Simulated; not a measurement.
**A basis-limit estimate, worked out**

The pair of C$_{2}$H$_{2}$ (SMILES C#C, atoms 1–4) and OCS (SMILES O=C=S, atoms 5–7), both closed shells, in one local arrangement (a lower one may exist), relaxed at PBE0-D4/def2-TZVP:

```csv
atom,x (Å),y (Å),z (Å)
C1,-0.0169,-0.4318,-1.5317
C2,0.0092,0.7623,-1.4494
H3,-0.0401,-1.4946,-1.5948
H4,0.0324,1.8243,-1.3777
O5,-0.0293,-1.4560,1.6268
C6,0.0015,-0.3487,1.9432
S7,0.0432,1.1444,2.3836
```

Both fragments are computed in the basis of the whole pair.

Program: an electronic-structure code. Basis: def2-TZVPPD and def2-QZVPPD. Cores are frozen in the correlated methods.

Energies in eV:

| quantity | pair | first fragment | second fragment |
| --- | --- | --- | --- |
| Hartree–Fock, triple zeta (X = 3) | -15978.33405 | -2091.26159 | -13887.08401 |
| Hartree–Fock, quadruple zeta (X = 4) | -15978.83470 | -2091.34999 | -13887.49600 |
| MP2 correlation, X = 3 | -23.35512 | -8.41098 | -14.86177 |
| MP2 correlation, X = 4 | -24.95991 | -8.92430 | -15.94665 |
| CCSD(T) correlation, X = 3 | -25.06145 | -9.18889 | -15.80438 |

Work out the interaction energy at the basis limit: extrapolate Hartree–Fock as E(X) = E∞ + A exp(−7.88 √X) and the MP2 correlation as E(X) = E∞ + B X^−2.97 (the exponents that Neese and Valeev fitted for def2-TZVPP and QZVPP, reused here for the diffuse sets), then add CCSD(T) − MP2 in triple zeta.

Each step is linear, so take the differences first (pair − first fragment − second fragment): Hartree–Fock 0.01155 (X = 3) and 0.01129 (X = 4); MP2 correlation -0.08237 and -0.08896; CCSD(T) correlation -0.06818.
Two points give E∞ = E(4) + w [E(4) − E(3)], with w = 1/(exp(7.88 (2 − √3)) − 1) = 0.1377 for Hartree–Fock and w = 1/((4/3)^2.97 − 1) = 0.7407 for the correlation.
Hartree–Fock: 0.01129 + 0.1377 × (-0.00026) = 0.0113 eV.
MP2 correlation: -0.08896 + 0.7407 × (-0.00659) = -0.0938 eV.
CCSD(T) − MP2: -0.06818 − (-0.08237) = 0.0142 eV.
Sum: 0.0113 + (-0.0938) + 0.0142 = -0.0683 eV, or -1.58 kcal/mol. Plain CCSD(T) in triple zeta gives -0.0566 eV, so the larger basis shifts the result by -0.0117 eV.

No T1 diagnostic of these runs exceeds 0.020.

For scale, one of the runs: CCSD(T)/def2-TZVPPD, 236 basis functions, launched by `dft run in.yaml --threads 4 --pin off --events-out ev --progress --plain --max-ram 9574MiB`. Hardware: 4 CPU threads of an Arm Neoverse V1, shared host. Wall time 100 s; peak host memory 4.3 GiB.
